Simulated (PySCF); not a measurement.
Molecule: SMILES o1c(C)ccc1, C$_{5}$H$_{6}$O.

Geometry:
```csv
atom,x (Å),y (Å),z (Å)
C1,1.864,0.184,0.369
C2,0.416,0.050,0.085
C3,-0.389,-1.016,-0.201
C4,-1.708,-0.490,-0.378
C5,-1.600,0.854,-0.188
O6,-0.322,1.185,0.094
H7,2.038,0.621,1.365
H8,2.359,0.836,-0.369
H9,2.345,-0.802,0.335
H10,-0.074,-2.055,-0.276
H11,-2.616,-1.040,-0.618
H12,-2.313,1.673,-0.217
```

Geometry PBE0-D3(BJ)/def2-SVP throughout; GIAO in PySCF 2.14, gas phase, one conformer, non-relativistic; equivalent atoms averaged; basis pcSseg-2.

(1) How do the shifts δ (against TMS, H2O at the same level) depend on the functional? (a selection of nuclei; ppm; last column core-seconds on shared hosts with different chips, so compare them loosely; the GGAs took longer than the global hybrids here, which isn't the general rule, and the cause wasn't traced)

(2) Which nucleus among those listed moves most, in ppm?

Results:

(1) 
```csv
functional,kind,C2,C5,C4,C3,C1,O6,H12,H10,H7/H8/H9,core-s
HF,Hartree–Fock,164.3,149.9,118.6,112.6,15.2,270.3,7.47,6.18,2.31,19
LDA,LDA,163.4,151.1,121.8,117.5,14.2,329.7,7.36,6.19,2.31,44
PBE,GGA,158.5,146.1,116.9,113.2,15.4,317.7,7.38,6.12,2.32,53
BLYP,GGA,160.2,146.5,117.1,113.1,15.6,317.4,7.35,6.07,2.35,53
BP86,GGA,158.3,145.9,116.8,113.0,15.6,314.6,7.36,6.11,2.31,53
OPBE,GGA,151.9,141.0,113.0,109.8,16.0,306.4,7.42,6.15,2.31,55
KT2,GGA,151.0,139.4,109.2,105.5,15.1,302.0,7.42,6.06,2.34,43
KT3,GGA,149.4,137.6,108.2,104.9,15.7,297.6,7.42,6.04,2.35,43
B97-D,GGA,155.0,142.3,113.6,109.9,16.0,304.7,7.36,6.07,2.34,43
B3LYP,global hybrid,162.5,149.0,119.1,114.8,15.6,311.1,7.39,6.14,2.33,29
PBE0,global hybrid,161.1,148.8,119.0,114.9,15.4,309.4,7.42,6.19,2.31,29
mPW1PW91,global hybrid,161.4,149.0,119.3,115.2,15.6,308.7,7.41,6.18,2.30,29
WP04,global hybrid,162.6,149.7,120.2,116.8,17.1,296.7,7.22,6.01,2.26,36
B97-2,global hybrid,158.2,145.9,116.6,112.6,15.8,302.9,7.40,6.15,2.31,28
BHandHLYP,global hybrid,164.6,151.0,120.4,115.4,15.4,299.1,7.44,6.19,2.33,28
CAM-B3LYP,range-separated hybrid,165.9,152.4,121.9,117.0,15.0,308.9,7.43,6.20,2.30,38
wB97X-D,range-separated hybrid,163.3,150.6,120.7,116.2,15.5,305.0,7.42,6.21,2.26,37
LC-wPBE,range-separated hybrid,167.5,155.4,124.8,120.0,15.3,302.7,7.44,6.26,2.22,49
```

(2) O6 (aromatic ring oxygen): from 270.3 ppm with HF to 329.7 ppm with LDA. The smallest spread is 0.13 ppm, at H7/H8/H9. Proton shifts span only some 12 ppm, so a few tenths of a ppm matter as much there as several ppm in carbon.

Hardware for the timed runs behind this: one thread of Arm Neoverse V1 or Arm Neoverse V2 (where recorded). Some machines were shared with other jobs.
